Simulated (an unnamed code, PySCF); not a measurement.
System: C2H10NSi2, charge 0, multiplicity 2. It need not be the lowest isomer of its formula. 
Geometry from a B3LYP-D3(BJ)/def2-TZVP (unnamed code) optimisation:
```xyz
15

Si    -0.8572     0.0096    -0.6277
C     -1.9340     1.5564    -0.5461
C     -1.3451    -1.2302     0.7042
N      0.8012     0.4571    -0.3293
Si     2.0370    -0.4101     0.5211
H     -2.9777     1.3143    -0.7548
H     -1.6140     2.3044    -1.2740
H     -1.8742     2.0028     0.4517
H     -2.3810    -1.5450     0.5664
H     -0.7216    -2.1256     0.6751
H     -1.2540    -0.7822     1.6988
H      1.1291     1.2689    -0.8346
H      2.1496    -1.8130     0.0513
H      3.3248     0.2854     0.2906
H      1.7679    -0.4605     1.9788
```
Charge 0, spin multiplicity 2.


Quantity: enthalpy of formation at 298 K (from the atomisation energy, B3LYP-D3(BJ)/def2-TZVP harmonic zero-point and thermal terms from PySCF, and the atoms' enthalpies of formation in the G2/97 table, which holds older values for B and Si; no spin-orbit terms, and no core term in the frozen-core levels), in eV. Cores are frozen in the correlated levels unless marked. UHF or UKS for open shells. No spin-orbit coupling. No relativistic terms. The coupled-cluster limit lacks core correlation, which all-electron functionals hold. Basis-set limits of correlation are two-point, X^-3; Hartree-Fock from the larger set.

```
level                                        program  enthalpy of formation at 298 K (eV)  minus last row
------------------------------------  --------------  -----------------------------------  --------------
revPBE-D4/def2-TZVPD                 unnamed + dftd4                                 0.24            0.60
PBE0-D3(BJ)/def2-TZVP                unnamed + dftd3                                -0.20            0.16
RI-MP2/cc-pV(T+d)Z                           unnamed                                 0.88            1.24
SCS-MP2/6-31G                                unnamed                                 9.54            9.90
CCSD(T)/6-31G                                unnamed                                 9.39            9.75
CCSD(T)/6-31G*                               unnamed                                 5.74            6.10
CCSD(T)/CBS(cc-pV(T+d)Z,cc-pV(Q+d)Z)         unnamed                                -0.36            0.00
```
